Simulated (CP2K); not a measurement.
# SiP2H6 (SMILES P[SiH2]P) at GFN2-xTB

Aim: the vertical ionisation energy of SiP2H6 at GFN2-xTB, from 2 runs. 

The calculation is run with CP2K 2026.2.

### 1 Starting point

The species is SiP2H6 (9 atoms), meant as a singlet with charge 0. SMILES: `P[SiH2]P`. The coordinates come from a GFN2-xTB relaxation. This is one conformer, not always the lowest.

Bond lengths: P1–Si2 2.244 Å, Si2–P3 2.244 Å, P1–H4 1.384 Å, P1–H5 1.382 Å, Si2–H6 1.466 Å, Si2–H7 1.472 Å, P3–H8 1.384 Å, P3–H9 1.382 Å. Some angles: P1–Si2–P3 107.6°, P1–Si2–H6 107.2°, P1–Si2–H7 113.4°, P3–Si2–H6 107.2°, P3–Si2–H7 113.4°, Si2–P1–H4 95.6°, Si2–P1–H5 94.5°, Si2–P3–H8 95.6°, Si2–P3–H9 94.5°, H6–Si2–H7 107.7°.

### 2 Energy and gradient at GFN2-xTB

molecule.xyz reads:

```xyz
9

P     -1.502380     0.734570    -1.096900
Si     0.326950     0.527530     0.186000
P     -0.051420    -1.137600     1.641770
H     -1.271870    -0.406230    -1.846510
H     -0.888480     1.547490    -2.030420
H      0.453020     1.763800     0.964350
H      1.568430     0.357860    -0.587280
H      0.099720    -2.159820     0.720430
H      1.266050    -1.227610     2.048550
```

job.inp reads:

```
&GLOBAL
    PROJECT job
    RUN_TYPE ENERGY_FORCE
    PRINT_LEVEL MEDIUM
&END GLOBAL

&FORCE_EVAL
    METHOD QUICKSTEP
    &DFT
        &QS
            METHOD XTB
            EPS_DEFAULT 1.0E-10
            &XTB
                GFN_TYPE TBLITE
                &TBLITE
                    METHOD GFN2
                &END TBLITE
                CHECK_ATOMIC_CHARGES F
            &END XTB
        &END QS
        # no periodic images
        &POISSON
            PERIODIC NONE
            POISSON_SOLVER ANALYTIC
        &END POISSON
        # self-consistent field
        &SCF
            SCF_GUESS ATOMIC
            EPS_SCF 1.0E-06
            MAX_SCF 150
            ADDED_MOS 8
            &DIAGONALIZATION
                ALGORITHM STANDARD
            &END DIAGONALIZATION
            &MIXING
                METHOD DIRECT_P_MIXING
                ALPHA 0.4
            &END MIXING
            &SMEAR ON
                METHOD FERMI_DIRAC
                ELECTRONIC_TEMPERATURE [K] 300
            &END SMEAR
        &END SCF
        # extra output
        &PRINT
            &MOMENTS
                PERIODIC F
                REFERENCE COM
                MAX_MOMENT 1
            &END MOMENTS
            &MO ON
                ENERGIES T
                OCCUPATION_NUMBERS T
                NDIGITS 6
                &EACH
                    QS_SCF 0
                &END EACH
                ADD_LAST NUMERIC
            &END MO
            &HIRSHFELD OFF
            &END HIRSHFELD
        &END PRINT
    &END DFT
    &SUBSYS
        # vacuum box
        &CELL
            ABC 13.1 13.9 14.1
            PERIODIC NONE
        &END CELL
        &TOPOLOGY
            COORD_FILE_NAME molecule.xyz
            COORD_FILE_FORMAT XYZ
            &CENTER_COORDINATES
            &END CENTER_COORDINATES
        &END TOPOLOGY
    &END SUBSYS
    &PRINT
        &FORCES ON
        &END FORCES
    &END PRINT
&END FORCE_EVAL
```

On the command line:

```console
OMP_NUM_THREADS=1 cp2k.psmp job.inp > job.out
```

Log:

```text
CP2K| version string:                                       CP2K version 2026.2
 CP2K| Input file name                                                   job.inp

 GLOBAL| Basis set file name                                           BASIS_SET
 GLOBAL| Potential file name                                           POTENTIAL
 GLOBAL| Coordinate file name                                       molecule.xyz
 GLOBAL| Method name                                                        CP2K
 GLOBAL| Project name                                                        job
 GLOBAL| Run type                                                   ENERGY_FORCE
 GLOBAL| FFT library                                                       FFTW3
 GLOBAL| Diagonalization library                                       ScaLAPACK
 GLOBAL| Global print level                                               MEDIUM
 GLOBAL| Total number of message passing processes                             1
 GLOBAL| Number of threads for this process                                    1
 GLOBAL| CPU model name                                 Intel(R) Xeon(R) 6975P-C

 CELL| Volume [angstrom^3]:                                          2567.469000
 CELL| Vector a [angstrom]:      13.100     0.000     0.000   |a| =    13.100000
 CELL| Vector b [angstrom]:       0.000    13.900     0.000   |b| =    13.900000
 CELL| Vector c [angstrom]:       0.000     0.000    14.100   |c| =    14.100000
 CELL| Angle (b,c), alpha [degree]:                                    90.000000
 CELL| Angle (a,c), beta  [degree]:                                    90.000000
 CELL| Angle (a,b), gamma [degree]:                                    90.000000
 CELL| Numerically orthorhombic:                                             YES
 CELL| Periodicity                                                          NONE

 GENERATE|  Preliminary Number of Bonds generated:                             0
 GENERATE|  Achieved consistency in connectivity generation.

                  #####   #####        #     #   #     #       #
                 #     # #     #      #    ##### #     #   # #####  ####
                 #     # #           #       #   ###   #       #   #    #
                 #     #  #####     #        #   #  #  #   #   #   ######
                 #   # #       #   #         #   #   # #   #   #   #
                 #    #  #     #  #          #   #  #  # # #   #    #   #
                  #### #  #####  #           #   ###   ##  #   #     ###

                                   GFN2-xTB
                                 Version 0.0

 xTB| Parameter file                                             xTB1_parameters
 xTB| Basis expansion STO-NG                                                   6
 xTB| Basis expansion STO-NG for Hydrogen                                      4
 xTB| Repulsive pair potential accuracy                               0.1000E-09
 xTB| Repulsive enhancement factor                                      0.000000
 xTB| Halogen interaction potential                                            T
 xTB| Halogen interaction potential cutoff radius                         20.000
 xTB| Nonbonded interactions                                                   F
 xTB| vdW potential type:                                              DFTD3(BJ)
 xTB| D3 Dispersion: Parameter                                         dftd3.dat
 xTB| Huckel constants ks kp kd                        1.850     2.250     2.000
 xTB| Huckel constants ksp k2sh                                  2.080     2.850
 xTB| Mataga-Nishimoto exponent                                            2.000
 xTB| Repulsion potential exponent                                         1.500
 xTB| Coordination number scaling kcn(s) kcn(p) kc     0.006    -0.003    -0.005
 xTB| Electronegativity scaling                                           -0.007
 xTB| Halogen potential scaling kxr kx2                          1.300     0.440
 xTB| SCC mixer:                                                       AUTO
 xTB| tblite accuracy:                                                 1.000E+00
 xTB| tblite SCC mixer damping:                                            0.400
 xTB| tblite SCC mixer iterations:                                           250
 xTB| tblite SCC mixer memory:                                               250
 xTB| tblite SCC mixer solver:                                         GVD
 xTB| tblite SCC mixer omega0:                                         1.000E-02
 xTB| tblite SCC mixer min weight:                                     1.000E+00
 xTB| tblite SCC mixer max weight:                                     1.000E+05
 xTB| tblite SCC mixer weight factor:                                  1.000E-02

 ATOMIC KIND INFORMATION

  1. Atomic kind: P                                     Number of atoms:       2

     Orbital Basis Set                                                 P _STO-4G

       Number of orbital shell sets:                                           3
       Number of orbital shells:                                               3
       Number of primitive Cartesian functions:                               11
       Number of Cartesian basis functions:                                   10
       Number of spherical basis functions:                                    9
       Norm type:                                                              3

     AE Potential information for                                     Phosphorus
       Gaussian exponent of the core charge distribution:               1.779993
       Electronic configuration (s p d ...):                       2   3   0   0

  2. Atomic kind: Si                                    Number of atoms:       1

     Orbital Basis Set                                                 Si_STO-4G

       Number of orbital shell sets:                                           3
       Number of orbital shells:                                               3
       Number of primitive Cartesian functions:                               11
       Number of Cartesian basis functions:                                   10
       Number of spherical basis functions:                                    9
       Norm type:                                                              3

     AE Potential information for                                        Silicon
       Gaussian exponent of the core charge distribution:               1.623245
       Electronic configuration (s p d ...):                       2   2   0   0

  3. Atomic kind: H                                     Number of atoms:       6

     Orbital Basis Set                                                 H _STO-3G

       Number of orbital shell sets:                                           1
       Number of orbital shells:                                               1
       Number of primitive Cartesian functions:                                3
       Number of Cartesian basis functions:                                    1
       Number of spherical basis functions:                                    1
       Norm type:                                                              3

     AE Potential information for                                       Hydrogen
       Gaussian exponent of the core charge distribution:              12.500000
       Electronic configuration (s p d ...):                       1   0   0   0

 MOLECULE KIND INFORMATION

 All atoms are their own molecule, skipping detailed information

 TOTAL NUMBERS AND MAXIMUM NUMBERS

  Total number of            - Atomic kinds:                                   3
                             - Atoms:                                          9
                             - Shell sets:                                    15
                             - Shells:                                        15
                             - Primitive Cartesian functions:                 51
                             - Cartesian basis functions:                     36
                             - Spherical basis functions:                     33

  Maximum angular momentum of the orbital basis functions:                     2

 MODULE QUICKSTEP: ATOMIC COORDINATES IN ANGSTROM

   Atom Kind Element         X             Y             Z       Z(eff)     Mass
      1    1 P    15      5.014595      7.882580      5.944035   5.0000  30.9738
      2    2 Si   14      6.843925      7.675540      7.226935   4.0000  28.0855
      3    1 P    15      6.465555      6.010410      8.682705   5.0000  30.9738
[... 5 lines of this table left out ...]
      9    3 H     1      7.783025      5.920400      9.089485   1.0000   1.0079

 SCF PARAMETERS         Density guess:                                    ATOMIC
                        --------------------------------------------------------
                        max_scf:                                             150
                        max_scf_history:                                       0
                        max_diis:                                              4
                        --------------------------------------------------------
                        eps_scf:                                        1.00E-06
                        eps_scf_history:                                0.00E+00
                        eps_diis:                                       1.00E-01
                        eps_eigval:                                     1.00E-05
                        --------------------------------------------------------
                        level_shift [a.u.]:                             0.000000
                        added MOs                                        23    0
                        --------------------------------------------------------
                        Mixing method:                           DIRECT_P_MIXING
                        --------------------------------------------------------
                        Smear method:                                FERMI_DIRAC
                        Electronic temperature [K]:                        300.0
                        Electronic temperature [a.u.]:                  9.50E-04
                        Accuracy threshold:                             1.00E-10
                        --------------------------------------------------------
                        No outer SCF

 PW_GRID| Information for grid number                                          1
 PW_GRID| Cutoff [a.u.]                                                      1.0
 PW_GRID| spherical cutoff:                                                   NO
 PW_GRID|   Bounds   1             -6       5                Points:          12
 PW_GRID|   Bounds   2             -6       5                Points:          12
 PW_GRID|   Bounds   3             -6       5                Points:          12
 PW_GRID| Volume element (a.u.^3)   10.03         Volume (a.u.^3)     17326.1398
 PW_GRID| Grid span                                                    FULLSPACE

 POISSON| Solver                                                        ANALYTIC
 POISSON| Periodicity                                                       NONE

 Extrapolation method: initial_guess

 Number of electrons:                                                         20
 Number of occupied orbitals:                                                 10
 Number of molecular orbitals:                                                33

 Number of orbital functions:                                                 33
 Number of independent orbital functions:                                     33

 SCF WAVEFUNCTION OPTIMIZATION

  Step     Update method      Time    Convergence         Total energy    Change
  ------------------------------------------------------------------------------
     1 TBLite/Diag 0.40E+00    0.0     1.12625092        -7.6192852804 -7.62E+00
     2 TBLite/Diag 0.40E+00    0.0     1.28376048        -8.7832334711 -1.16E+00
     3 TBLite/Diag 0.40E+00    0.0     0.50417118        -9.7045744025 -9.21E-01
     4 TBLite/Diag 0.40E+00    0.0     0.08285009        -9.7766623288 -7.21E-02
     5 TBLite/Diag 0.40E+00    0.0     0.03725271        -9.7970190143 -2.04E-02
     6 TBLite/Diag 0.40E+00    0.0     0.05630466        -9.8102040331 -1.32E-02
     7 TBLite/Diag 0.40E+00    0.0     0.00059775        -9.8102037457  2.87E-07
     8 TBLite/Diag 0.40E+00    0.0     0.00790166        -9.8104438881 -2.40E-04
     9 TBLite/Diag 0.40E+00    0.0     0.00033507        -9.8104453234 -1.44E-06
    10 TBLite/Diag 0.40E+00    0.0     0.00046850        -9.8104467982 -1.47E-06
    11 TBLite/Diag 0.40E+00    0.0     0.00020533        -9.8104470822 -2.84E-07
    12 TBLite/Diag 0.40E+00    0.0     0.00010430        -9.8104471318 -4.96E-08
    13 TBLite/Diag 0.40E+00    0.0     0.00002608        -9.8104471341 -2.31E-09
    14 TBLite/Diag 0.40E+00    0.0     0.00000987        -9.8104471339  1.34E-10
    15 TBLite/Diag 0.40E+00    0.0     0.00000838        -9.8104471341 -1.53E-10
    16 TBLite/Diag 0.40E+00    0.0     0.00000133        -9.8104471341 -5.48E-12
    17 TBLite/Diag 0.40E+00    0.0     0.00000019        -9.8104471341  2.31E-14

  *** SCF run converged in    17 steps ***

  Core Hamiltonian energy:                                     -9.89364301834865
  Repulsive potential energy:                                   0.07202283127494
  Electrostatic energy:                                         0.01719012433259
  Self-consistent dispersion energy:                           -0.00602176061879
  Non-self consistent dispersion energy:                        0.00000468927393
  Correction for halogen bonding:                               0.00000000000000
  Electronic entropic energy:                                  -0.00000000000000
  Fermi energy:                                                -0.26065788026572

  Total energy:                                                -9.81044713408598
  Total energy (extrapolated to T->0):                         -9.81044713408598

 MULLIKEN POPULATION ANALYSIS

  # Atom   Element   Kind        Atomic population                    Net charge
       1     P          1                 5.244257                     -0.244257
       3     P          1                 5.244369                     -0.244369
       2     Si         2                 3.540349                      0.459651
[... 5 lines of this table left out ...]
       9     H          3                 0.972997                      0.027003
 # Total charge                          20.000000                      0.000000

 TB_DIPOLE| Dipole type                                             non-periodic
 TB_DIPOLE| Ref. Point [Bohr]      11.57365509      13.55119061      13.72562651
 TB_DIPOLE| Moment [a.u.]           0.75540154       0.22903026      -0.24403960
 TB_DIPOLE| Moment [Debye]          1.92003901       0.58213679      -0.62028674
 TB_DIPOLE| Derivative [a.u.]       0.00000000       0.00000000       0.00000000

 MO| EIGENVALUES AND OCCUPATION NUMBERS
 MO|
 MO|  Index      Eigenvalue [a.u.]        Eigenvalue [eV]             Occupation
 MO|      1              -0.753455             -20.502557               2.000000
 MO|      2              -0.659241             -17.938862               2.000000
 MO|      3              -0.621293             -16.906242               2.000000
[... 29 lines of this table left out ...]
 MO|     33               1.209062              32.900239               0.000000
 MO| Sum:                                                              20.000000
 MO| E(Fermi):           -0.260658 a.u.         -7.092862 eV
 MO| Band gap:            0.160415 a.u.          4.365107 eV

 ENERGY| Total FORCE_EVAL ( QS ) energy [hartree]             -9.810447134085976

 FORCES| Atomic forces [hartree/bohr]
 FORCES|   Atom     x               y               z               |f|
 FORCES|      1 -1.61647080E-05  1.65031737E-05  9.29632345E-05   9.57904771E-05
 FORCES|      2 -7.62835003E-06 -1.02749219E-05  8.08740774E-07   1.28226287E-05
 FORCES|      3  1.43781928E-05 -3.63827315E-05 -4.76515004E-06   3.94099256E-05
[... 6 lines of this table left out ...]
 FORCES| Sum     7.80354514E-17  1.01867570E-16  6.15623546E-17
 FORCES| Total atomic force                                       1.42325181E-16

 MEMORY| Estimated peak process memory [MiB]                                 189

 -------------------------------------------------------------------------------
 ----                             MULTIGRID INFO                            ----
 -------------------------------------------------------------------------------
 total grid count     :           650              cutoff [a.u.]            1.00

 -------------------------------------------------------------------------------
 -                                                                             -
 -                                T I M I N G                                  -
 -                                                                             -
 -------------------------------------------------------------------------------
 SUBROUTINE                       CALLS  ASD         SELF TIME        TOTAL TIME
                                MAXIMUM       AVERAGE  MAXIMUM  AVERAGE  MAXIMUM
 CP2K                                 1  1.0    0.004    0.004    0.053    0.053
 qs_forces                            1  2.0    0.000    0.000    0.042    0.042
 qs_energies                          1  3.0    0.000    0.000    0.039    0.039
 scf_env_do_scf                       1  4.0    0.000    0.000    0.034    0.034
 scf_env_do_scf_inner_loop           17  5.0    0.003    0.003    0.034    0.034
 qs_scf_new_mos                      17  6.0    0.000    0.000    0.024    0.024
 cp_dbcsr_plus_fm_fm_t               19  7.9    0.000    0.000    0.012    0.012
 calculate_dm_sparse                 18  7.0    0.000    0.000    0.012    0.012
 dbcsr_multiply_generic              19  8.9    0.000    0.000    0.009    0.009
 copy_dbcsr_to_fm                    35  7.4    0.000    0.000    0.006    0.006
 eigensolver                         18  7.0    0.000    0.000    0.006    0.006
 dbcsr_complete_redistribute         73  9.2    0.002    0.002    0.005    0.005
 rebuild_ks_matrix                   18  6.8    0.000    0.000    0.005    0.005
 build_tblite_ks_matrix              18  7.8    0.005    0.005    0.005    0.005
 qs_ks_update_qs_env                 17  6.0    0.000    0.000    0.005    0.005
 -------------------------------------------------------------------------------

 -------------------------------------------------------------------------------
```

Run time: 1 s. Hardware: 1 thread of Intel Xeon 6975P-C (Granite Rapids), shared host; peak memory 0.19 GiB.

[end of part 1 of 2]
